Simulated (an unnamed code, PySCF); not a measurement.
Gas-phase reaction (SMILES): OCl (HOCl) → [OH] (HO) + Cl atom; the Cl-O bond at the site shown breaks (other sites are not compared here).

Geometries: B3LYP-D3(BJ)/def2-TZVP minima from the unnamed code. Valence correlation only, unless marked. Open shells are spin-unrestricted. No spin-orbit coupling. No relativistic terms. CBS(X,Y): correlation extrapolated as X^-3; Hartree-Fock from the larger set. Thermal terms are rigid-rotor harmonic-oscillator values from B3LYP-D3(BJ) frequencies (PySCF) at 298.15 K and 1 atm. 1 Eh = 627.5095 kcal/mol. Atoms have translation alone.

| species | E, CCSD(T)/CBS(aug-cc-pV(T+d)Z,aug-cc-pV(Q+d)Z) (unnamed code) (Eh) | E, PBE/def2-TZVPD (unnamed code) (Eh) | H - E (Eh) |
|---|---|---|---|
| OCl (HOCl) | -535.47498 | -535.74775 | 0.01698 |
| [OH] (HO) | -75.67461 | -75.68445 | 0.01169 |
| Cl atom | -459.70675 | -459.95933 | 0.00236 |

**Question.** Work out ΔE and ΔH at 298.15 K at the first level, then ΔH at the second.

**Answer.** 
1. ΔE = [(-75.67461) + (-459.70675)] - [(-535.47498)] = 0.09362 Eh = 58.7 kcal/mol at CCSD(T)/CBS(aug-cc-pV(T+d)Z,aug-cc-pV(Q+d)Z).
2. The terms H - E add up to -0.00293 Eh, so ΔH = (0.09362 + (-0.00293))×627.5095 = 56.9 kcal/mol.
3. At PBE/def2-TZVPD the same steps give ΔE = 65.2 and ΔH = 63.4 kcal/mol, a shift of +6.5 from the first level.
4. Tabulated enthalpies of formation (OCl (HOCl) -18.4 kcal/mol, ATcT 1.112; [OH] (HO) 9.4 kcal/mol, G2/97 table; Cl atom 29.0 kcal/mol, ATcT 1.112) give ΔH = 56.8, so the errors are +0.1 and +6.6 kcal/mol; the tables hold anharmonic motion, scalar relativity, spin-orbit effects, which both levels lack, and core correlation, which the frozen-core level lacks. The G2/97 value for OH is an older one. Later work lowered it by more than the first level's error here, so both levels' true errors are somewhat more positive, and the +0.1 owes part of its smallness to the old value.
